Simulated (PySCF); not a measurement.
Predicted microwave data (PBE0/def2-SVPD in PySCF (dipole) on a GFN2-xTB geometry, gas phase) for one isomer of C5H7N:

```
Rotational constants : A = 7315, B = 2367, C = 1830 MHz
Dipole components    : |μa| = 1.42 D, |μb| = 1.10 D, |μc| = 0.00 D
Inertial defect      : -6.48 u·Å²
κ                    : -0.80
```

Question: Which structure is it? (One computed conformer of each.)
A. `[CH2:1]=[CH:2][CH2:3][C@@H:4]1[CH:5]=[N:6]1` with C1–C2–C3–C4 118°, C2–C3–C4–C5 -93°
B. 2-methyl-1H-pyrrole (`c1[nH]c(cc1)C`)
C. `[CH:1]#[C:2]/[CH:3]=[N:4]\[CH2:5][CH3:6]` with C3–N4–C5–C6 123°
D. `[CH2:1]=[C:2]1[CH:3]=[C:4]1[CH2:5][NH2:6]` with C3–C4–C5–N6 0°, C4–C5–N6–H -59° and 59°
E. `[CH:1]#[C:2]/[CH:3]=[CH:4]/[CH2:5][NH2:6]` with C3–C4–C5–N6 116°, C4–C5–N6–H 60° and -59°
F. `[H]/[N:6]=[CH:5]/[C:3](=[C:2]=[CH2:1])[CH3:4]` with C2–C3–C5–N6 180°

Answer: F. It is [H]/N=C/C(C)=C=C, an asymmetric top, point group Cs. The candidates at the same level (rigid rotor, commonest isotopes):

| SMILES | A (MHz) | B (MHz) | C (MHz) | μa (D) | μb (D) | μc (D) | Δ (u·Å²) | point group | rotor |
| --- | --- | --- | --- | --- | --- | --- | --- | --- | --- |
| C=C1C=C1CN | 11565 | 1980 | 1724 | 1.34 | 1.36 | 0.00 | -5.84 | Cs | near-prolate asymmetric top |
| C#C/C=N\CC | 8044 | 2098 | 1798 | 0.91 | 1.40 | 0.15 | -22.72 | C1 | near-prolate asymmetric top |
| C#C/C=C/CN | 16675 | 1419 | 1381 | 0.22 | 0.52 | 0.25 | -20.37 | C1 | near-prolate asymmetric top |
| Cc1ccc[nH]1 | 8680 | 3499 | 2533 | 1.07 | 1.69 | 0.00 | -3.14 | Cs | asymmetric top |
| [H]/N=C/C(C)=C=C | 7315 | 2367 | 1830 | 1.42 | 1.10 | 0.00 | -6.48 | Cs | asymmetric top |
| C=CC[C@@H]1C=N1 | 10624 | 2044 | 1899 | 1.27 | 1.21 | 0.93 | -28.69 | C1 | near-prolate asymmetric top |

`C#C/C=C/CN` has A 128 % too high; `C=CC[C@@H]1C=N1` has A 45 % too high; `C=C1C=C1CN` has A 58 % too high; `Cc1ccc[nH]1` has B 48 % too high; `C#C/C=N\CC` has B 11 % too low. In the right answer the mirror of this Cs structure is the ab plane, so μc vanishes by symmetry. No structure here is proved a minimum.

Cost: 6 timed runs behind this (TDDFT PBE0/def2-SVPD; inputs of 13 atoms) needed 15 to 22 s of wall time each (median 17 s), on one thread of Arm Neoverse V1 or Intel Xeon Platinum 8488C (where recorded). Some hosts were shared, so the times are rough.
